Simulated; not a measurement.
Input file:

```yaml
crystal:
  periodic: [false, false, false]
  atoms:
    - {symbol: B, position_ang: [0.000000, 0.000000, -0.068192]}
    - {symbol: B, position_ang: [0.000000, 0.000000, -0.872802]}
    - {symbol: H, position_ang: [0.000000, 0.000000, 0.940993]}
basis:
  gaussian: {orbitals: 6-31G}
magnetization: {spin_polarized: true, initial_magnetization: 3}
hamiltonian: {xc: {name: r2SCAN}}
correlation: {method: ccsdt_q_b, electrons: valence}
output: {forces: true}
```

```sh
$ dft run in.yaml --threads 1 --pin off --events-out ev --progress --plain --max-ram 2393MiB
```

Task: What does the program do with this input?

Result: Converged. The input was made wrong on purpose (coordinates in the wrong unit), so the run isn't a sound calculation of what was asked.
```
429 factors; integrals over basis functions are off by at most 1.7e-7 eV
mean field evaluation 1: about -1326.5755 eV, gradient 1.8e1 eV
mean field evaluation 2: about -1326.5559 eV, gradient 1.8e1 eV
mean field evaluation 4: about -1329.0843 eV, gradient 5.9e-1 eV
mean field evaluation 8: about -1329.0832 eV, gradient 6.4e-3 eV
mean field evaluation 16: about -1328.0891 eV, gradient 4.6e0 eV
mean field evaluation 32: about -1328.0885 eV, gradient 4.6e0 eV
a density is far from that of the atoms, so the factors are made again for it
455 factors; integrals over basis functions are off by at most 1.9e-8 eV
mean field evaluation 64: about -1329.0832 eV, gradient 2.5e-4 eV
mean field evaluation 96: about -1328.3064 eV, gradient 8.0e-5 eV
mean field -1329.08315230 eV, -48.8429049620 hartree, gradient 2.9e-6 eV, S^2 3.756648; 7 other end points of the search recorded, 0 dependent functions left out
2 core orbitals not correlated: weight in the atoms' cores, before any rotation towards them, 0.999 or more for the frozen orbitals, at most 0.000 for the correlated occupied ones
reference -1321.38753593 eV, -48.5600962769 hartree; 5, 2 occupied and 13, 16 virtual orbitals, 455 factors
second order -1.33894131 eV of doubles, -0.02022206 eV of singles
cycle   1  -1.69141169 eV  change   -3.3e-1 eV  update   5.2e-2
cycle   2  -1.90553256 eV  change   -2.1e-1 eV  update   2.6e-2
cycle   3  -1.92959126 eV  change   -2.4e-2 eV  update   8.5e-3
cycle   4  -1.93280992 eV  change   -3.2e-3 eV  update   2.8e-3
cycle   5  -1.93243032 eV  change    3.8e-4 eV  update   1.0e-3
cycle   6  -1.93244416 eV  change   -1.4e-5 eV  update   3.2e-4
cycle   7  -1.93259381 eV  change   -1.5e-4 eV  update   1.0e-4
cycle   8  -1.93258352 eV  change    1.0e-5 eV  update   3.9e-5
cycle   9  -1.93256240 eV  change    2.1e-5 eV  update   1.5e-5
cycle  10  -1.93256862 eV  change   -6.2e-6 eV  update   5.6e-6
cycle  11  -1.93256915 eV  change   -5.3e-7 eV  update   2.2e-6
cycle  12  -1.93256922 eV  change   -7.6e-8 eV  update   7.3e-7
cycle  13  -1.93256867 eV  change    5.5e-7 eV  update   2.8e-7
perturbative correction -0.00038909 eV, -0.0000142987 hartree
the calculation of the forces begins
Total energy: -1323.32049369 eV, -48.6311311643 hartree
Atom 0 at     0.000000     0.000000    -0.068192 Å, force    -0.000000     0.000000   145.027676 eV/Å
Atom 1 at     0.000000     0.000000    -0.872802 Å, force     0.000000    -0.000000  -152.017520 eV/Å
Atom 2 at     0.000000     0.000000     0.940993 Å, force    -0.000000     0.000000     6.989843 eV/Å
Dipole moment:     0.000000     0.000000     0.170264 e Å
```

The calculation behind this (3 atoms in its input) took 19 s of wall time on one thread of Intel Xeon at 2.5 GHz. The host was shared with other jobs. The program was a development build.
